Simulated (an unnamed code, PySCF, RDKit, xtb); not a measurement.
# C3HO−: a search for the lowest isomer

Only the formula C3HO− is given (charge -1). Aim: find the structure of lowest free energy at 298.15 K, then its properties.

Plan: many cheap relaxations first (GFN2-xTB), then density-functional screening, relaxation at r2SCAN-D4/def2-SVPD, vibrations and a final energy. The numbers are computed, not measured.

4 further runs of the same task are left out: 4 set aside as unsound or not needed.

## 1. Possible bonding patterns

A program enumerates the bonding patterns with one Lewis structure each (two rings at most, one unusual centre or charged pair), with their diastereomers. O–O, O–halogen and N–halogen bonds and N–N–N chains are not drawn. That gives 3 candidates.

```tsv
label	SMILES	spin
c186	[CH-]=C=C=O	singlet
c464	[C-]#CC=O	singlet
c493	[C-]1=C2O[C@H]12	singlet
```

Candidates are built by distance geometry, with a force field where one applies, in up to four conformers (letters a to d). 10 starts with atoms placed at random are added, to find patterns that the rules miss.

## 2. First filter: tight binding

All 13 starts are relaxed the same way. One of them, c117 (atoms placed at random), in full:

Contents of start.xyz:

```xyz
5
c117
C      0.020370    -1.461880    -0.005900
C     -0.150160    -0.971290     1.585900
C     -0.355490    -0.004660    -0.946420
O      1.031500     0.476740    -1.684710
H      0.512120     0.235630     0.022150
```

Run with:

```console
$ xtb start.xyz --gfn 2 --opt --chrg -1
```

The program printed (excerpt; [...] marks lines left out):

```text
* xtb version 6.7.1
[...]
          :  # basis functions                  17          :
[...]
          :  # electrons                        20          :
[...]
          :  Hamiltonian                  GFN2-xTB          :
[...]
          :  net charge                         -1          :
          :  unpaired electrons                  0          :
[...]
   *** convergence criteria satisfied after 19 iterations ***
[...]
   *** GEOMETRY OPTIMIZATION CONVERGED AFTER 76 ITERATIONS ***
[...]
   *** convergence criteria satisfied after 3 iterations ***
[...]
         ::                     SUMMARY                     ::
         :::::::::::::::::::::::::::::::::::::::::::::::::::::
         :: total energy             -11.041288033629 Eh    ::
         :: gradient norm              0.000812350828 Eh/a0 ::
         :: HOMO-LUMO gap              2.971566015418 eV    ::
         ::.................................................::
         :: SCC energy               -11.173467127691 Eh    ::
         :: -> isotropic ES            0.164781288528 Eh    ::
         :: -> anisotropic ES          0.001705746868 Eh    ::
         :: -> anisotropic XC          0.003705052758 Eh    ::
         :: -> dispersion             -0.002560613608 Eh    ::
         :: repulsion energy           0.132179094063 Eh    ::
         :: add. restraining           0.000000000000 Eh    ::
         :: total charge              -1.000000000000 e     ::
         :::::::::::::::::::::::::::::::::::::::::::::::::::::
[...]
        10        2.0000           -0.0896747              -2.4402 (HOMO)
        11                          0.0195283               0.5314 (LUMO)
[...]
     #   Z          covCN         q      C6AA      α(0)
     1   6 C        2.886    -0.110    30.776     9.095
     2   6 C        1.959    -0.364    42.704    10.553
     3   6 C        2.814     0.188    23.979     8.023
     4   8 O        0.855    -0.624    26.705     6.928
     5   1 H        0.926    -0.090     5.239     3.579
[...]
     #   Z sym  total        # sym  WBO       # sym  WBO       # sym  WBO
 ---------------------------------------------------------------------------
     1   6 C    3.910 --     2 C    1.517     3 C    1.277     5 H    0.951
                             4 O    0.164
     2   6 C    2.767 --     1 C    1.517     3 C    1.078     4 O    0.145
     3   6 C    3.887 --     4 O    1.521     1 C    1.277     2 C    1.078
     4   8 O    1.832 --     3 C    1.521     1 C    0.164     2 C    0.145
     5   1 H    0.992 --     1 C    0.951
 ---------------------------------------------------------------------------
[...]
molecular dipole:
                 x           y           z       tot (Debye)
 q only:       -0.159       0.944       1.644
   full:        0.121       1.545       1.703       5.852
molecular quadrupole (traceless):
[...]
          | TOTAL ENERGY              -11.041288033629 Eh   |
          | GRADIENT NORM               0.000812350828 Eh/α |
          | HOMO-LUMO GAP               2.971566015418 eV   |
           -------------------------------------------------
[...]
```

## 3. Distinct minima at GFN2-xTB

13 of the 13 relaxations converged; 4 ended on a minimum already found. 9 distinct structures remain:

```tsv
label	start	SMILES after	spin	energy (kcal/mol)	note
c240	random and drawn	[C-]#CC=O	singlet	0.0	
c798	random	O=c1[c-]c1	singlet	3.3	
c186a	drawn	[CH-]=C=C=O	singlet	5.4	
c885	random	[C-]#C.[C-]#[O+]	singlet	58.0	fell apart
c804	random	[H]/[C-]=[O+]\C#[C-]	singlet	58.1	
c330	random	[C][C]1[CH][O]1 ‡	singlet	59.6	
c493a	drawn	[C-]1=C2O[C@H]12	singlet	63.0	
c306	random	[C][C][C][OH] ‡	singlet	65.9	
c174	random	[C-]#C.[C-]#[O+]	singlet	70.4	fell apart
```

‡ marks the bonded skeleton alone, with all bonds drawn single: no Lewis structure was assigned that passes a check against the bond lengths.

## 4. Screening with a density functional

A choice of the minima (the low ones first, few conformers of a pattern, up to a cap) and the lowest that fell apart get a single point at r2SCAN-D4/def2-SVPD on the tight-binding geometry, and one at HF/STO-3G for comparison. The lowest singlets are also tried as triplets at the same geometry (label ending in t). The first, c240:

Contents of input.yaml:

```yaml
crystal:
  periodic: [false, false, false]
  atoms:
    - symbol: C
      position_ang: [0.118007, -0.090338, 0.211613]
    - symbol: C
      position_ang: [-0.481622, -0.181118, -1.035925]
    - symbol: C
      position_ang: [0.612619, 0.015083, 1.353338]
    - symbol: O
      position_ang: [-0.033588, -0.632256, -2.100237]
    - symbol: H
      position_ang: [-1.548677, 0.227039, -1.059069]
basis:
  gaussian:
    orbitals: def2-SVPD
total_charge: -1
hamiltonian:
  xc: {name: r2SCAN}
  dispersion: d4
scf:
  lower_state_search: "off"
```

Run with:

```console
$ dft run input.yaml --threads 1 --pin off --max-ram 2610MiB --events-out events.jsonl --progress --plain --runs-dir runs
```

The program printed (excerpt; [...] marks lines left out):

```text
Warning: RAYON_NUM_THREADS=1 ignored (pool sized by the plan → 1); use --threads N
Functional definition: r2SCAN
  name "r2SCAN"
[...]
756 factors; their error is unknown
[...]
mean field -5165.42989373 eV, -189.8260473405 hartree, gradient 9.5e-6 eV, S^2 0.000000; 0 other end points of the search recorded, 0 dependent functions left out
reference -5165.42990590 eV, -189.8260477877 hartree; 14, 14 occupied and 77, 77 virtual orbitals, 756 factors
Total energy: -5165.45230150 eV, -189.8268708107 hartree
Checks for a lower state left out: stability, starts, cluster_reference, orbital_swaps, neighbouring_geometries, increment
```

It took 2.6 s on 1 thread of Intel Xeon at 2.50GHz (Skylake/Cascade Lake), shared host.

Relative energies in kcal/mol, each column from its lowest structure that stays in one piece:

```tsv
label	SMILES	spin	GFN2-xTB	HF/STO-3G	r2SCAN-D4/def2-SVPD
c240	[C-]#CC=O	singlet	0.0	0.0	0.0
c798	O=c1[c-]c1	singlet	3.3	11.5	9.0
c186a	[CH-]=C=C=O	singlet	5.4	26.0	17.2
c186at	[CH-]=C=C=O	triplet	–	–	23.5
c885	[C-]#C.[C-]#[O+]	singlet	58.0	43.1	44.9
c798t	O=c1[c-]c1	triplet	–	–	64.8
c240t	[C-]#CC=O	triplet	–	–	65.7
c804	[H]/[C-]=[O+]\C#[C-]	singlet	58.1	60.8	91.9
```

## 5. Relaxing the best candidates

3 candidates are relaxed at r2SCAN-D4/def2-SVPD (chosen among the lowest in one piece). The first, c240:

Contents of input.yaml:

```yaml
crystal:
  periodic: [false, false, false]
  atoms:
    - {symbol: C, position_ang: [0.118007, -0.090338, 0.211613]}
    - {symbol: C, position_ang: [-0.481622, -0.181118, -1.035925]}
    - {symbol: C, position_ang: [0.612619, 0.015083, 1.353338]}
    - {symbol: O, position_ang: [-0.033588, -0.632256, -2.100237]}
    - {symbol: H, position_ang: [-1.548677, 0.227039, -1.059069]}
basis:
  gaussian:
    orbitals: def2-SVPD
total_charge: -1
hamiltonian:
  xc: {name: r2SCAN}
  dispersion: d4
scf:
  lower_state_search: off
relax:
  f_tol: 0.003
```

Run with:

```console
$ dft run input.yaml --threads 1 --pin off --max-ram 2610MiB --events-out events.jsonl --progress --plain --runs-dir runs
```

The program printed (excerpt; [...] marks lines left out):

```text
Warning: RAYON_NUM_THREADS=1 ignored (pool sized by the plan → 1); use --threads N
[...]
[... 2 set-up lines as earlier in the session ...]
[...]
756 factors; their error is unknown
[...]
mean field -5165.42989353 eV, -189.8260473329 hartree, gradient 6.6e-6 eV, S^2 0.000000; 0 other end points of the search recorded, 0 dependent functions left out
[...]
reference -5165.42990569 eV, -189.8260477801 hartree; 14, 14 occupied and 77, 77 virtual orbitals, 756 factors
relax step   1: F+E_penalty+E_count = -5165.45228912 eV  Δ(F+E_penalty+E_count) = +0.000e0 eV  max|allowed force component| = 9.986e-1 eV/Å  Δτ_max = 0.0000 Å  (18 SCF iters, accepted)
[...]
relax step   3: F+E_penalty+E_count = -5165.42877490 eV  Δ(F+E_penalty+E_count) = +4.184e-2 eV  max|allowed force component| = 1.114e0 eV/Å  Δτ_max = 0.0648 Å  (21 SCF iters, rejected (line search))
[...]
relax step   8: F+E_penalty+E_count = -5165.47699361 eV  Δ(F+E_penalty+E_count) = +2.055e-7 eV  max|allowed force component| = 6.884e-3 eV/Å  Δτ_max = 0.0003 Å  (14 SCF iters, rejected (line search))
[...]
relax step   9: F+E_penalty+E_count = -5165.47699446 eV  Δ(F+E_penalty+E_count) = -6.419e-7 eV  max|allowed force component| = 4.843e-4 eV/Å  Δτ_max = 0.0001 Å  (12 SCF iters, accepted)
Total energy: -5165.47700666 eV, -189.8277787085 hartree
Atom 0 at     0.152028    -0.104882     0.204524 Å, force    -0.000062    -0.000154     0.000008 eV/Å
Atom 1 at    -0.488473    -0.182344    -1.049317 Å, force     0.000279     0.000484     0.000182 eV/Å
Atom 2 at     0.591376     0.030148     1.379135 Å, force    -0.000020    -0.000027    -0.000167 eV/Å
Atom 3 at    -0.047438    -0.631505    -2.115871 Å, force    -0.000021    -0.000176     0.000031 eV/Å
Atom 4 at    -1.540754     0.226994    -1.048752 Å, force    -0.000176    -0.000127    -0.000054 eV/Å
Dipole moment:    -0.548460     0.013233    -0.768124 e Å
Checks for a lower state left out: stability, starts, cluster_reference, orbital_swaps, neighbouring_geometries, increment
```

Wall time 29 s (1 thread of Intel Xeon at 2.50GHz (Skylake/Cascade Lake), shared host).

Energy change by step (eV): 0.0000, -0.0183, 0.0235, -0.0212, -0.0244, -0.0247, -0.0247, -0.0247, -0.0247.

After the run. Bond lengths: C1–C2 1.410 Å, C1–C3 1.261 Å, C2–O4 1.238 Å, C2–H5 1.129 Å. Angles: C1–C2–O4 128.6°, C2–C1–C3 172.8°, C1–C2–H5 113.8°, O4–C2–H5 117.6°.

## 6. After refinement

```tsv
label	spin	r2SCAN-D4/def2-SVPD (kcal/mol)	r2SCAN-D4/def2-SVPD, relaxed (kcal/mol)	time
c240	singlet	0.0	0.0	29 s
c798	singlet	9.0	7.9	23 s
c186a	singlet	17.2	15.9	35 s
```

c240: Bond lengths: C1–C2 1.410 Å, C1–C3 1.261 Å, C2–O4 1.238 Å, C2–H5 1.129 Å. Angles: C1–C2–O4 128.6°, C2–C1–C3 172.8°, C1–C2–H5 113.8°, O4–C2–H5 117.6°.

c798: Bond lengths: C1–C2 1.385 Å, C1–C3 1.398 Å, C2–C3 1.457 Å, C2–O4 1.241 Å, C1–H5 1.106 Å. Angles: C1–C2–C3 58.9°, C1–C2–O4 151.3°, C3–C2–O4 149.8°, C2–C1–C3 63.1°, C1–C3–C2 58.0°, C2–C1–H5 156.6°, C3–C1–H5 140.3°.

c186a: Bond lengths: C1–C2 1.352 Å, C2–C3 1.297 Å, C3–O4 1.217 Å, C1–H5 1.124 Å. Angles: C1–C2–C3 156.8°, C2–C3–O4 164.6°, C2–C1–H5 108.8°.

## 7. Vibrations and thermal terms

The lowest few in one piece go on as finalists. Harmonic vibrations at r2SCAN-D4/def2-SVPD test each finalist and give the zero-point energy and the thermal terms. The first, c240:

Contents of input.yaml:

```yaml
crystal:
  periodic: [false, false, false]
  atoms:
    - {symbol: C, position_ang: [0.152028, -0.104882, 0.204524]}
    - {symbol: C, position_ang: [-0.488473, -0.182344, -1.049317]}
    - {symbol: C, position_ang: [0.591376, 0.030148, 1.379135]}
    - {symbol: O, position_ang: [-0.047438, -0.631505, -2.115871]}
    - {symbol: H, position_ang: [-1.540754, 0.226994, -1.048752]}
basis:
  gaussian: {orbitals: def2-SVPD}
total_charge: -1
hamiltonian: {xc: r2scan, dispersion: d4}
scf: {lower_state_search: off}
phonons: {}
```

Run with:

```console
$ dft run input.yaml --threads 1 --pin off --max-ram 2610MiB --events-out events.jsonl --progress --plain --runs-dir runs
```

The program printed (excerpt; [...] marks lines left out):

```text
Warning: RAYON_NUM_THREADS=1 ignored (pool sized by the plan → 1); use --threads N
[... 2 set-up lines as earlier in the session ...]
[...]
756 factors; their error is unknown
[...]
mean field -5165.45466105 eV, -189.8269575227 hartree, gradient 5.0e-6 eV, S^2 0.000000; 0 other end points of the search recorded, 0 dependent functions left out
[...]
reference -5165.45467325 eV, -189.8269579709 hartree; 14, 14 occupied and 77, 77 virtual orbitals, 756 factors
[...]
756 factors; their error is unknown
mean field -5165.45458563 eV, -189.8269547510 hartree, gradient 2.2e-6 eV, S^2 0.000000; 0 other end points of the search recorded, 0 dependent functions left out
[...]
reference -5165.45459783 eV, -189.8269551994 hartree; 14, 14 occupied and 77, 77 virtual orbitals, 756 factors
[...]
756 factors; their error is unknown
[...]
mean field -5165.45464318 eV, -189.8269568660 hartree, gradient 2.0e-6 eV, S^2 0.000000; 0 other end points of the search recorded, 0 dependent functions left out
[...]
reference -5165.45465538 eV, -189.8269573143 hartree; 14, 14 occupied and 77, 77 virtual orbitals, 756 factors
Total energy: -5165.47700658 eV, -189.8277787057 hartree
Atom 0 at     0.152028    -0.104882     0.204524 Å, force    -0.000068    -0.000161    -0.000009 eV/Å
Atom 1 at    -0.488473    -0.182344    -1.049317 Å, force     0.000258     0.000511     0.000198 eV/Å
Atom 2 at     0.591376     0.030148     1.379135 Å, force    -0.000008    -0.000024    -0.000140 eV/Å
Atom 3 at    -0.047438    -0.631505    -2.115871 Å, force    -0.000004    -0.000195     0.000003 eV/Å
Atom 4 at    -1.540754     0.226994    -1.048752 Å, force    -0.000177    -0.000131    -0.000052 eV/Å
Dipole moment:    -0.548460     0.013232    -0.768125 e Å
Vibrations: 213.02 214.17 639.11 978.20 1015.81 1378.46 1655.06 2054.72 2750.45 cm⁻¹, zero-point energy 0.675652 eV
Checks for a lower state left out: stability, starts, cluster_reference, orbital_swaps, neighbouring_geometries, increment
```

Wall time 89 s (1 thread of Intel Xeon at 2.50GHz (Skylake/Cascade Lake), shared host).

## 8. Zero-point energy and free-energy terms

At 298.15 K and 1 atm, ideal gas, rigid rotor and harmonic oscillator:

```tsv
label	SMILES	spin	point group	lowest mode (cm⁻¹)	zero-point (kcal/mol)	G − E (kcal/mol)
c240	[C-]#CC=O	singlet	Cs	213	15.6	-0.6
c798	O=c1[c-]c1	singlet	Cs	511	15.7	-0.1
c186a	[CH-]=C=C=O	singlet	Cs	229	14.2	-1.7
```

## 9. The final energy

Each finalist gets a single point at CCSD(T)/def2-SVPD + MP2/def2-TZVPPD - MP2/def2-SVPD.

c240, CCSD(T)/def2-SVPD:

Contents of input.yaml:

```yaml
crystal:
  periodic: [false, false, false]
  atoms:
    - symbol: C
      position_ang: [0.152028, -0.104882, 0.204524]
    - symbol: C
      position_ang: [-0.488473, -0.182344, -1.049317]
    - symbol: C
      position_ang: [0.591376, 0.030148, 1.379135]
    - symbol: O
      position_ang: [-0.047438, -0.631505, -2.115871]
    - symbol: H
      position_ang: [-1.540754, 0.226994, -1.048752]
basis:
  gaussian: {orbitals: def2-SVPD}
correlation: {method: ccsd_t, frozen_orbitals: {O: 1, C: 1, H: 0}}
total_charge: -1
```

Run with:

```console
$ dft run input.yaml --threads 1 --pin off --max-ram 2610MiB --events-out events.jsonl --progress --plain --runs-dir runs
```

The program printed (excerpt; [...] marks lines left out):

```text
Warning: RAYON_NUM_THREADS=1 ignored (pool sized by the plan → 1); use --threads N
Functional definition: HF
  name "HF"
[...]
910 factors; integrals over basis functions are off by at most 9.6e-4 eV
[...]
mean field -5137.93876842 eV, -188.8157671194 hartree, gradient 1.8e-6 eV, S^2 0.000000; 0 other end points of the search recorded, 0 dependent functions left out
4 core orbitals not correlated: weight in the atoms' cores, before any rotation towards them, 1.000 or more for the frozen orbitals, at most 0.000 for the correlated occupied ones
reference -5137.93876842 eV, -188.8157671194 hartree; 10, 10 occupied and 77, 77 virtual orbitals, 910 factors
second order -15.89381049 eV of doubles, -0.00000000 eV of singles
cycle   1  -15.52390098 eV  change    3.7e-1 eV  update   1.3e-1
[...]
cycle  11  -16.22746804 eV  change    1.2e-5 eV  update   1.5e-5
perturbative correction -0.81860322 eV, -0.0300831136 hartree
Total energy: -5154.98483968 eV, -189.4421986841 hartree
```

Wall time 14 s (1 thread of Intel Xeon at 2.50GHz (Skylake/Cascade Lake), shared host).

## 10. c240 at MP2/def2-TZVPPD

Contents of input.yaml:

```yaml
crystal:
  periodic: [false, false, false]
  atoms:
    - {symbol: C, position_ang: [0.152028, -0.104882, 0.204524]}
    - {symbol: C, position_ang: [-0.488473, -0.182344, -1.049317]}
    - {symbol: C, position_ang: [0.591376, 0.030148, 1.379135]}
    - {symbol: O, position_ang: [-0.047438, -0.631505, -2.115871]}
    - {symbol: H, position_ang: [-1.540754, 0.226994, -1.048752]}
basis:
  gaussian: {orbitals: def2-TZVPPD.json}
total_charge: -1
correlation: {method: mp2, frozen_orbitals: {O: 1, C: 1, H: 0}}
```

The basis set def2-TZVPPD is read from a file made from the Basis Set Exchange's data (not shown).

Run with:

```console
$ dft run input.yaml --threads 1 --pin off --max-ram 2610MiB --events-out events.jsonl --progress --plain --runs-dir runs
```

The program printed:

```text
Warning: RAYON_NUM_THREADS=1 ignored (pool sized by the plan → 1); use --threads N
[... 2 set-up lines as earlier in the session ...]
  exchange = exact_x
  correlation = 0
1026 factors; integrals over basis functions are off by at most 6.9e-4 eV
mean field evaluation 1: about -5140.3035 eV, gradient 3.5e1 eV
mean field evaluation 2: about -5140.3062 eV, gradient 3.5e1 eV
mean field evaluation 4: about -5143.6822 eV, gradient 4.3e0 eV
mean field evaluation 8: about -5143.7637 eV, gradient 3.5e-1 eV
mean field evaluation 16: about -5142.8441 eV, gradient 1.4e1 eV
mean field -5143.76498806 eV, -189.0298767420 hartree, gradient 1.8e-6 eV, S^2 0.000000; 1 other end points of the search recorded, 0 dependent functions left out
4 core orbitals not correlated: weight in the atoms' cores, before any rotation towards them, 1.000 or more for the frozen orbitals, at most 0.000 for the correlated occupied ones
reference -5143.76498806 eV, -189.0298767420 hartree; 10, 10 occupied and 154, 154 virtual orbitals, 1026 factors
second order -18.78965059 eV of doubles, -0.00000000 eV of singles
Total energy: -5162.55463865 eV, -189.7203836652 hartree
```

Wall time 13 s (1 thread of Intel Xeon at 2.50GHz (Skylake/Cascade Lake), shared host).

## 11. c798 at CCSD(T)/def2-SVPD

Contents of input.yaml:

```yaml
basis:
  gaussian:
    orbitals: def2-SVPD
crystal:
  periodic: [false, false, false]
  atoms:
    - symbol: C
      position_ang: [-0.081118, -0.975185, -0.205764]
    - symbol: C
      position_ang: [0.553639, 0.221621, 0.080342]
    - symbol: C
      position_ang: [-0.831719, 0.192415, -0.369321]
    - symbol: O
      position_ang: [1.549391, 0.865437, 0.445688]
    - symbol: H
      position_ang: [-0.180163, -2.071938, -0.311975]
total_charge: -1
correlation:
  method: ccsd_t
  frozen_orbitals: {O: 1, C: 1, H: 0}
```

Run with:

```console
$ dft run input.yaml --threads 1 --pin off --max-ram 2610MiB --events-out events.jsonl --progress --plain --runs-dir runs
```

The program printed (excerpt; [...] marks lines left out):

```text
Warning: RAYON_NUM_THREADS=1 ignored (pool sized by the plan → 1); use --threads N
[... 2 set-up lines as earlier in the session ...]
[...]
909 factors; integrals over basis functions are off by at most 9.1e-4 eV
[...]
mean field -5137.55074943 eV, -188.8015076847 hartree, gradient 2.6e-6 eV, S^2 0.000000; 0 other end points of the search recorded, 0 dependent functions left out
4 core orbitals not correlated: weight in the atoms' cores, before any rotation towards them, 1.000 or more for the frozen orbitals, at most 0.000 for the correlated occupied ones
reference -5137.55074943 eV, -188.8015076847 hartree; 10, 10 occupied and 77, 77 virtual orbitals, 909 factors
second order -15.77879873 eV of doubles, -0.00000000 eV of singles
cycle   1  -15.50132552 eV  change    2.8e-1 eV  update   1.2e-1
[...]
cycle  12  -16.10846590 eV  change   -2.6e-6 eV  update   4.9e-6
perturbative correction -0.76792943 eV, -0.0282208859 hartree
Total energy: -5154.42714476 eV, -189.4217037737 hartree
```

Wall time 9.6 s (1 thread of Intel Xeon at 2.50GHz (Skylake/Cascade Lake), shared host).

For c186a the log finds that unrestricted Hartree-Fock orbitals lie lower, a sign to watch the closed-shell reference there.

## 12. The ranking

Energies in kcal/mol from c240; G adds the thermal terms to the CCSD(T)/def2-SVPD + MP2/def2-TZVPPD - MP2/def2-SVPD energy. The columns left of the relaxed level are at the tight-binding geometries.

```tsv
label	SMILES	spin	GFN2-xTB	HF/STO-3G	r2SCAN-D4/def2-SVPD	r2SCAN-D4/def2-SVPD, relaxed	HF/def2-SVPD	MP2/def2-SVPD	CCSD(T)/def2-SVPD + MP2/def2-TZVPPD - MP2/def2-SVPD	G	share at equilibrium	T1
c240	[C-]#CC=O	singlet	0.0	0.0	0.0	0.0	0.0	0.0	0.0	0.0	100.0 %	0.021
c798	O=c1[c-]c1	singlet	3.3	11.5	9.0	7.9	8.9	11.6	13.0	13.5	< 0.1 %	0.019
c186a	[CH-]=C=C=O	singlet	5.4	26.0	17.2	15.9	25.4	23.6	20.8	19.7	< 0.1 %	0.024
```

Lowest found: c240, `[C-]#CC=O`, a singlet of point group Cs. Bond lengths: C1–C2 1.410 Å, C1–C3 1.261 Å, C2–O4 1.238 Å, C2–H5 1.129 Å. Angles: C1–C2–O4 128.6°, C2–C1–C3 172.8°, C1–C2–H5 113.8°, O4–C2–H5 117.6°.

```xyz
5

C     0.1520   -0.1049    0.2045
C    -0.4885   -0.1823   -1.0493
C     0.5914    0.0301    1.3791
O    -0.0474   -0.6315   -2.1159
H    -1.5408    0.2270   -1.0488
```

(Continued in part 2 of 2.)
